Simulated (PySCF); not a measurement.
Spectrum to structure. Level of theory: TDDFT wB97X-D/def2-SVPD, vertical, gas phase, core orbitals frozen in the response in PySCF 2.14.0, density-fitted response routines. Geometries: PBE0-D3(BJ)/def2-SVP, one conformer each.

```csv
state,E (eV),f,"main configurations (H = HOMO, L = LUMO)"
S1,5.19,0.0001,H-1→L (93%)
S2,6.36,0.533,H→L (95%)
S3,7.41,0.057,"H-2→L (83%), H-1→L+1 (10%)"
S4,7.61,0.0001,H-3→L (90%)
S5,7.89,0.0096,"H→L+1 (75%), H→L+2 (15%)"
S6,8.06,0.081,"H-1→L+1 (71%), H-2→L (12%)"
S7,8.25,0.0031,"H-4→L (74%), H-1→L+5 (14%)"
S8,8.58,0.0001,"H→L+2 (49%), H→L+3 (30%), H→L+1 (11%)"
S9,8.68,0.0046,"H→L+3 (45%), H-2→L+1 (30%), H→L+2 (11%)"
S10,8.74,0.0004,"H-1→L+5 (59%), H-4→L (14%)"
```

Triplets computed (Tamm–Dancoff): 3.91, 4.78, 5.86, 7.23 eV.

Orbital energies (eV): HOMO-3 -12.45, HOMO-2 -11.37, HOMO-1 -10.11, HOMO -9.84, LUMO 0.44, LUMO+1 2.11, LUMO+2 2.54.

Problem. Which structure fits? All have the formula C4H6O2.
A. `O=C(O)C1CC1`
B. `O=C1CCCO1`
C. `C/C=C/C(=O)O`

Solution. C. Its S1, at 5.19 eV, is the lowest among the candidates; the nearest of the others has S1 at 5.85 eV. S1 is HOMO-1→LUMO (93%). Löwdin shares by element: HOMO carbon 73% or more, oxygen 10% or more (atoms not listed hold the other 17%); LUMO carbon 65% or more, oxygen 16% or more (atoms not listed hold the other 19%). At the same level the other candidates give, for their lowest levels:
- `O=C1CCCO1`: 5.85 eV (f 0.000); 7.90 eV (f 0.017); 8.09 eV (f 0.153); 8.47 eV (f 0.013); 8.92 eV (f 0.011); T1 5.37 eV; HOMO -9.89, LUMO 1.95 eV
- `O=C(O)C1CC1`: 5.93 eV (f 0.001); 7.73 eV (f 0.116); 8.16 eV (f 0.269); 8.50 eV (f 0.006); 8.65 eV (f 0.000); T1 5.45 eV; HOMO -9.96, LUMO 1.90 eV

The values belong to the conformer `[CH3:1]/[CH:2]=[CH:3]/[C:4](=[O:5])[OH:6]`: C2–C3–C4–O5 180°, H–O6–C4–C3 180°.

Cost: 3 timed runs behind this (TDDFT wB97X-D/def2-SVPD; inputs of 12 atoms) took 64 s to 1.9 min of wall time each, on one thread (processor not recorded).
